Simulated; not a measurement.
# Ligand exchange: SiH2(NH2)(SiH3) + CH4O → SiH2(OH)(SiH3) + CH5N

Species: SiH2(NH2)(SiH3), singlet; CH4O (methanol) `CO`, singlet; SiH2(OH)(SiH3) (disilanol), singlet; CH5N (methylamine) `CN`, singlet. The partners trade NH2 for OH: Si–NH2 and C–OH bonds give way to Si–OH and C–NH2.

Shapes, held fixed at every level: PBE0-D4/def2-TZVP. Flexible molecules stand in one conformer, not always the lowest. Programs: an electronic-structure code. Electronic energies: no zero-point or thermal term.

```
               level                    kind  ΔE (kJ/mol)  less CCSD(T)/CBS estimate core time (sum over the molecules)
       HF/def2-TZVPP            Hartree–Fock        -54.9                       -0.8                                  –
   PBE-D4/def2-TZVPP                     GGA        -50.4                       +3.7                               21 s
 B3LYP-D4/def2-TZVPP           global hybrid        -51.9                       +2.2                               33 s
 BHLYP-D4/def2-TZVPP           global hybrid        -52.9                       +1.2                               23 s
  PBE0-D4/def2-TZVPP           global hybrid        -50.9                       +3.2                               23 s
  wB97M-V/def2-TZVPP  range-separated hybrid        -52.3                       +1.8                               67 s
   B2PLYP/def2-TZVPP           double hybrid        -54.6                       -0.5                               37 s
CCSD(T)/CBS estimate   coupled cluster or CI        -54.1                        0.0                            5.5 min
```

The highest level, CCSD(T)/CBS estimate, gives ΔE = -54.1 kJ/mol; the levels span -54.9 to -50.4. The column of differences is taken from that level and isn't an error. No measured value is set beside it here. The CBS estimate extrapolates MP2 from def2-TZVPP and def2-QZVPP and adds CCSD(T) − MP2 in the triple-zeta set, cores frozen. Core time is wall time times threads, on shared x86 and Arm servers, and rough.

Run times: 31 of the runs behind this (inputs of 6 to 10 atoms) took 1.1 to 80 s of wall time each (median 4.1 s), on 2 threads of AMD EPYC 7R13 (where recorded), plus one NVIDIA H100 GPU for 2 of the runs. For example: PBE-D4/def2-TZVPP single point (4 runs, 6 to 10 atoms), 1.1 to 6 s each on 2 threads; PBE0-D4/def2-TZVP vibrational analysis (3 runs, 6 to 9 atoms), 25 to 80 s each on 2 threads. Each time covers all that its run computed. Some hosts and some GPUs were shared, so the times are rough. The program was a development build.
